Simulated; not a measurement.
in.yaml

```yaml
crystal:
  periodic: [false, false, false]
  atoms:
    - {symbol: Ge, position_ang: [0.000000, 0.000000, 0.000000]}
    - {symbol: Al, position_ang: [0.000000, 0.000000, 2.446378]}
basis:
  gaussian: {orbitals: aug-cc-pVDZ}
magnetization: {spin_polarized: false, initial_magnetization: 3}
correlation: {method: mp2, electrons: valence}
```

```sh
$ dft run in.yaml --threads 1 --pin off --events-out ev --progress --plain --max-ram 2393MiB
```

The program prints:

```
683 factors; integrals over basis functions are off by at most 6.0e-4 eV
mean field evaluation 1: about -63054.3793 eV, gradient 4.3e0 eV
mean field evaluation 2: about -63054.3797 eV, gradient 4.3e0 eV
mean field evaluation 4: about -63054.7178 eV, gradient 1.1e0 eV
mean field evaluation 8: about -63054.7447 eV, gradient 6.6e-2 eV
mean field -63054.74503486 eV, -2317.2191399898 hartree, gradient 1.5e-6 eV, S^2 3.750000; 0 other end points of the search recorded, 0 dependent functions left out
mean field evaluation 16: about -63054.3414 eV, gradient 5.4e0 eV
mean field evaluation 32: about -63054.8372 eV, gradient 1.6e-1 eV
14 core orbitals not correlated: weight in the atoms' cores, before any rotation towards them, 1.000 or more for the frozen orbitals, at most 0.000 for the correlated occupied ones
reference -63054.74503486 eV, -2317.2191399898 hartree; 10, 7 occupied and 39, 42 virtual orbitals, 683 factors
second order -3.21010254 eV of doubles, -0.04621191 eV of singles
Total energy: -63058.00134931 eV, -2317.3388073386 hartree
```

Ran on 1 thread of Arm Neoverse V1, shared host: 2 s wall, 0.13 GiB peak host memory.
